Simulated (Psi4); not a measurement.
# wB97M-V/cc-pV(D+d)Z (sweep point 2) run of BCl (SMILES [B]Cl)

Aim: the vertical singlet–triplet gap of BCl at wB97M-V/cc-pV(D+d)Z (sweep point 2), from 2 runs. 

The calculation is run with Psi4 1.11.

## (1) The system as given

BCl: 2 atoms, total charge 0, spin state singlet. SMILES: `[B]Cl`. The shape is that of a GFN2-xTB optimisation.

Bond lengths: B1–Cl2 1.579 Å.

## (2) The energy at wB97M-V/cc-pV(D+d)Z (sweep point 2)

Contents of input.inp:

```
memory 1.6 GB

molecule mol {
  0 1
  B      0.000000     0.000000     0.000000
  Cl     0.000000     0.000000     1.578530
  units angstrom
  symmetry c1
}

set globals {
  basis                cc-pV(D+d)Z
  puream               true
  scf_type             pk
  dft_radial_points    99
  dft_spherical_points 590
}

e, wfn = energy("wb97m-v", return_wfn=True)
```

Run with:

```
$ psi4 -n 1 input.inp input.out
```

input.out:

```text
[...]
  Running in c1 symmetry.
[...]
  Nuclear repulsion =   28.494905327709958
[...]
  Multiplicity = 1
[...]
  Nalpha       = 11
  Nbeta        = 11
[...]
    Number of basis functions: 37
[...]
   @RKS iter   1:  -484.93612081629152   -2.34209e-01   3.60716e-03 DIIS/ADIIS
[...]
   @RKS iter   7:  -484.95020764385220   -4.51698e-08   8.71303e-07 DIIS
[...]
    Orbital Energies [Eh]
    ---------------------
    Doubly Occupied:
       1A   -101.934174     2A     -9.707570     3A     -7.407554
       4A     -7.404499     5A     -7.404499     6A     -6.987528
       7A     -1.041584     8A     -0.633618     9A     -0.510695
      10A     -0.510695    11A     -0.331255
[...]
  @RKS Final Energy:  -484.95020764385220
   => Energetics <=
    Nuclear Repulsion Energy =             28.4949053277099580
    One-Electron Energy =                -723.7292010456815206
    Two-Electron Energy =                 234.8380782849613695
    DFT Exchange-Correlation Energy =     -24.6463434839115827
    Empirical Dispersion Energy =           0.0000000000000000
    VV10 Nonlocal Energy =                  0.0923532730695940
    Total Energy =                       -484.9502076438521954
[...]
 Multipole Moments:
 ------------------------------------------------------------------------------------
     Multipole            Electronic (a.u.)      Nuclear  (a.u.)        Total (a.u.)
 ------------------------------------------------------------------------------------
 L = 1.  Multiply by 2.5417464519 to convert [e a0] to [Debye]
 Dipole X            :          0.0000000            0.0000000            0.0000000
 Dipole Y            :          0.0000000            0.0000000            0.0000000
 Dipole Z            :          0.1710943            0.7989079            0.9700022
 Magnitude           :                                                    0.9700022
[...]
```

Run time: 7.5 s. Hardware: 1 thread of AMD EPYC 9R14 (Zen 4), shared host; peak memory 0.58 GiB.

## (3) The triplet, same level

Contents of input.dat:

```
memory 1.6 GB

molecule geom {
  0 3
  B      0.000000     0.000000     0.000000
  Cl     0.000000     0.000000     1.578530
  symmetry c1
}

set {
  reference uks
  puream true
  scf_type pk
  dft_radial_points 99
  dft_spherical_points 590
  maxiter 150
}

e, wfn = energy('wb97m-v/cc-pV(D+d)Z', return_wfn=True)
```

Run with:

```
$ psi4 -i input.dat -o output.dat -n 1
```

output.dat:

```text
[...]
  Running in c1 symmetry.
[...]
  Nuclear repulsion =   28.494905327709958
[...]
  Multiplicity = 3
[...]
  Nalpha       = 12
  Nbeta        = 10
[...]
    Number of basis functions: 37
[...]
   @UKS iter   1:  -484.84649014231638   -1.44579e-01   3.02985e-03 ADIIS/DIIS
[...]
   @UKS iter   8:  -484.85479322094454   -5.14438e-08   7.12356e-07 DIIS
[...]
   @S^2 Observed:                2.004124771E+00
[...]
    Orbital Energies [Eh]
    ---------------------
    Alpha Occupied:
       1A   -101.914980     2A     -9.683913     3A     -7.386250
       4A     -7.381434     5A     -7.380015     6A     -6.992812
       7A     -1.016598     8A     -0.618633     9A     -0.497376
      10A     -0.490144    11A     -0.405687    12A     -0.232000
    Alpha Virtual:
      13A      0.010910    14A      0.193838    15A      0.316456
      16A      0.336691    17A      0.348932    18A      0.393322
      19A      0.575788    20A      0.575913    21A      0.579175
      22A      0.626856    23A      0.629274    24A      0.693118
      25A      0.694341    26A      0.838928    27A      0.842891
[...]
  @UKS Final Energy:  -484.85479322094454
   => Energetics <=
    Nuclear Repulsion Energy =             28.4949053277099580
    One-Electron Energy =                -724.0257806835810470
    Two-Electron Energy =                 235.2415880568908619
    DFT Exchange-Correlation Energy =     -24.6577229767092376
    Empirical Dispersion Energy =           0.0000000000000000
    VV10 Nonlocal Energy =                  0.0922170547449462
    Total Energy =                       -484.8547932209445435
[...]
 Multipole Moments:
 ------------------------------------------------------------------------------------
     Multipole            Electronic (a.u.)      Nuclear  (a.u.)        Total (a.u.)
 ------------------------------------------------------------------------------------
 L = 1.  Multiply by 2.5417464519 to convert [e a0] to [Debye]
 Dipole X            :          0.0000000            0.0000000            0.0000000
 Dipole Y            :         -0.0000000            0.0000000           -0.0000000
 Dipole Z            :         -0.6159967            0.7989079            0.1829112
 Magnitude           :                                                    0.1829112
[...]
```

It took 9.6 s on 1 thread of AMD EPYC 9R14 (Zen 4), shared host; peak memory 0.58 GiB.

## (4) What came out

Level: wB97M-V/cc-pV(D+d)Z (sweep point 2).

```
                                        quantity          value
                           singlet: total energy  -484.95021 Eh
                          singlet: dipole moment         2.47 D
                            singlet: HOMO energy       -9.01 eV
                            singlet: LUMO energy        0.95 eV
                          singlet: HOMO–LUMO gap        9.96 eV
                           triplet: total energy  -484.85479 Eh
                          triplet: dipole moment         0.46 D
     triplet: HOMO energy (highest over α and β)       -6.31 eV
      triplet: LUMO energy (lowest over α and β)       -1.08 eV
                                   triplet: ⟨S²⟩          2.004
vertical energy of the triplet above the singlet       2.596 eV
```

**Reading.** At this shape the triplet lies 2.60 eV (251 kJ/mol) above the singlet.
